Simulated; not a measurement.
# Molecular dynamics of BFH2O

Input file:

```yaml
crystal:
  periodic: [false, false, false]
  atoms:
    - { symbol: B, position_ang: [0.013712, -0.078574, -0.040541] }
    - { symbol: H, position_ang: [-0.064022, -0.148773, 1.135369] }
    - { symbol: F, position_ang: [1.151842, 0.233876, -0.628865] }
    - { symbol: O, position_ang: [-1.058831, -0.314115, -0.859879] }
    - { symbol: H, position_ang: [-1.851502, -0.539114, -0.277584] }
basis:
  gaussian: { orbitals: STO-3G }
hamiltonian:
  xc: pbe0
  dispersion: d4
md:
  timestep: 0.5
  n_steps: 500
  ensemble: nvt_langevin
  temperature: 1000.0
  initial_velocities: maxwell_boltzmann
  seed: 556268
  friction: 0.5
```

Launched with:

```bash
$ dft run input.yaml --threads 1 --pin off --max-ram 2048MiB --backend cpu --events-out ev --progress --plain --runs-dir out
```

It starts from a relaxed structure.

Output, in part (step lines, the closing report, with atoms numbered from 0):

```
md step     0: t =     0.00 fs  T =   800.0 K  F+E_penalty+E_count = -5393.88480735 eV  E_kin = 0.517040 eV  (19 SCF iters)
[... lines left out ...]
Total energy: -5393.61274298 eV, -198.2116123825 hartree
Atom 0 at    -0.087274    -0.384987    -0.413825 Å, force    -0.701423    -0.117100     0.620518 eV/Å
Atom 1 at    -0.269365    -1.299877     0.334361 Å, force     1.018337     0.258438    -0.216238 eV/Å
Atom 2 at     0.986348     0.353632    -0.668541 Å, force     0.419944    -0.816231     0.534993 eV/Å
Atom 3 at    -1.156884     0.108052    -1.051721 Å, force    -2.252552     0.671842    -1.302193 eV/Å
Atom 4 at    -2.082153    -0.329564    -0.947720 Å, force     1.515693     0.003051     0.362920 eV/Å
Dipole moment:    -0.283592    -0.151445     0.023445 e Å
```

The steps, from the saved trajectory:

```json
{"time (fs)": "0", "T (K)": "800", "potential energy less start (eV)": "0.000"}
{"time (fs)": "9", "T (K)": "1049", "potential energy less start (eV)": "0.276"}
{"time (fs)": "18", "T (K)": "857", "potential energy less start (eV)": "0.393"}
{"time (fs)": "27", "T (K)": "1129", "potential energy less start (eV)": "0.387"}
{"time (fs)": "36", "T (K)": "601", "potential energy less start (eV)": "0.606"}
{"time (fs)": "45", "T (K)": "971", "potential energy less start (eV)": "0.221"}
{"time (fs)": "54", "T (K)": "934", "potential energy less start (eV)": "0.051"}
{"time (fs)": "63", "T (K)": "944", "potential energy less start (eV)": "0.248"}
{"time (fs)": "72", "T (K)": "1202", "potential energy less start (eV)": "0.607"}
{"time (fs)": "81", "T (K)": "840", "potential energy less start (eV)": "0.402"}
{"time (fs)": "90", "T (K)": "782", "potential energy less start (eV)": "0.350"}
{"time (fs)": "99", "T (K)": "860", "potential energy less start (eV)": "0.296"}
{"time (fs)": "108", "T (K)": "706", "potential energy less start (eV)": "0.143"}
{"time (fs)": "117", "T (K)": "922", "potential energy less start (eV)": "0.249"}
{"time (fs)": "126", "T (K)": "941", "potential energy less start (eV)": "0.408"}
{"time (fs)": "135", "T (K)": "1537", "potential energy less start (eV)": "0.523"}
{"time (fs)": "144", "T (K)": "687", "potential energy less start (eV)": "0.299"}
{"time (fs)": "153", "T (K)": "643", "potential energy less start (eV)": "0.279"}
{"time (fs)": "162", "T (K)": "1287", "potential energy less start (eV)": "0.366"}
{"time (fs)": "171", "T (K)": "1034", "potential energy less start (eV)": "0.677"}
{"time (fs)": "180", "T (K)": "536", "potential energy less start (eV)": "0.768"}
{"time (fs)": "189", "T (K)": "536", "potential energy less start (eV)": "0.380"}
{"time (fs)": "198", "T (K)": "1142", "potential energy less start (eV)": "0.575"}
{"time (fs)": "207", "T (K)": "2057", "potential energy less start (eV)": "0.265"}
{"time (fs)": "216", "T (K)": "1150", "potential energy less start (eV)": "0.343"}
{"time (fs)": "225", "T (K)": "881", "potential energy less start (eV)": "0.354"}
{"time (fs)": "234", "T (K)": "1241", "potential energy less start (eV)": "0.568"}
{"time (fs)": "243", "T (K)": "972", "potential energy less start (eV)": "0.284"}
```

The run went to its last step. A run of 0.25 ps of so small a system gives no equilibrium averages. The friction is so strong that the motion is overdamped, so the time scale means little. Limits of this set-up: minimal basis.

The same pairs are bonded in the first frame and the last. Pairs count as bonded within 1.25 times the sum of covalent radii (0.12 Å more for H–H).

Last frame:

```xyz
5
Properties=species:S:1:pos:R:3
B -0.087 -0.385 -0.414
H -0.269 -1.300 0.334
F 0.986 0.354 -0.668
O -1.157 0.108 -1.052
H -2.082 -0.330 -0.948
```

Time of the run: 3.7 min on 1 thread of Arm Neoverse V2 (shared host), peak memory 0.074 GiB.
